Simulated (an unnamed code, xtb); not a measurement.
# Two isomers of C4H11N

Structure I is `CC(C)CN`, a singlet and structure II is `CC(C)(C)N`, a singlet. Both are isolated molecules in the gas phase, relaxed with PBE-D3(BJ)/def2-SVP; the shapes shown needn't be the lowest conformers.

I (Å):

```xyz
16

C     1.0687   -1.4674    0.5978
C     0.1823   -0.5373   -0.2364
C     0.5955    0.9305   -0.0906
C    -1.3064   -0.7212    0.1081
N    -1.7490   -2.0948   -0.1210
H     1.0429   -1.1719    1.6691
H     2.1259   -1.4312    0.2644
H     0.7024   -2.5098    0.5285
H     0.3018   -0.8202   -1.3100
H     1.6563    1.0817   -0.3758
H     0.4841    1.2682    0.9623
H    -0.0245    1.5988   -0.7236
H    -1.4463   -0.4897    1.1885
H    -1.8933    0.0557   -0.4491
H    -1.7826   -2.2831   -1.1319
H    -2.7107   -2.2202    0.2168
```

II (Å):

```xyz
16

C    -0.7862   -0.5530   -1.7419
C     0.5476   -0.1590   -1.0876
C     1.0905   -1.3328   -0.2568
C     0.3397    1.0720   -0.1784
N     1.5131    0.0962   -2.1736
H    -1.5496   -0.8053   -0.9789
H    -0.6433   -1.4267   -2.4077
H    -1.1867    0.2817   -2.3553
H     1.2566   -2.2162   -0.9041
H     2.0607   -1.0675    0.2142
H     0.3881   -1.6103    0.5545
H    -0.3879    0.8728    0.6364
H     1.2976    1.3780    0.2926
H    -0.0404    1.9339   -0.7664
H     2.4079    0.3965   -1.7609
H     1.1885    0.9029   -2.7259
```

Quicker runs give these differences E(II) − E(I): GFN2-xTB −4.5 kcal/mol; HF/STO-3G −2.5 kcal/mol (at GFN2-xTB geometries); r2SCAN-D4/def2-SVP −4.1 kcal/mol (at GFN2-xTB geometries).

**Question.** Estimate E(II) − E(I) at the level CCSD(T)/def2-SVP + ΔMP2/def2-TZVPP.

**Answer.** Calculated at CCSD(T)/def2-SVP + ΔMP2/def2-TZVPP: E(II) − E(I) = −4.9 kcal/mol, so structure II lies lower.

How the difference moves with the method:

```tsv
level	geometry	E(II) − E(I) (kcal/mol)	departure from the last row (kcal/mol)	job, with rough time for the two
GFN2-xTB	GFN2-xTB	−4.5	+0.4	optimisation
HF/STO-3G	GFN2-xTB	−2.5	+2.4	single point, 0.36 s
r2SCAN-D4/def2-SVP	GFN2-xTB	−4.1	+0.7	single point, 2.8 s
PBE-D3(BJ)/def2-SVP	PBE-D3(BJ)/def2-SVP	−3.3	+1.6	optimisation, 13 s
HF/def2-SVP	PBE-D3(BJ)/def2-SVP	−2.7	+2.2	part of the CCSD(T) run
MP2/def2-SVP	PBE-D3(BJ)/def2-SVP	−5.0	−0.2	part of the CCSD(T) run
CCSD(T)/def2-SVP	PBE-D3(BJ)/def2-SVP	−4.7	+0.1	single point
CCSD(T)/def2-SVP + ΔMP2/def2-TZVPP	PBE-D3(BJ)/def2-SVP	−4.9		single point, 30 s
```

As drawn, both hold the same kinds of bond in the same numbers. Structure I has 2 methyl groups, II 3.

The levels shown agree on the order. The largest departure from CCSD(T)/def2-SVP + ΔMP2/def2-TZVPP is that of HF/STO-3G, 2.4 kcal/mol. The last row adds to CCSD(T) the change of the MP2 difference between the two basis sets, here −0.1 kcal/mol.

With thermal terms from frequencies at re-optimised GFN2-xTB minima (ideal gas, soft modes damped towards free rotors, one conformer each, 298.15 K, 1 atm): the zero-point term adds −0.5 kcal/mol; ΔH is −5.3 and ΔG −5.1 kcal/mol.

The correlated steps freeze 5 core orbitals. Codes used: unnamed code, xtb 6.7.1; the last row on 2 threads of Intel(R) Xeon(R) 6975P-C (Granite Rapids) on a shared host.
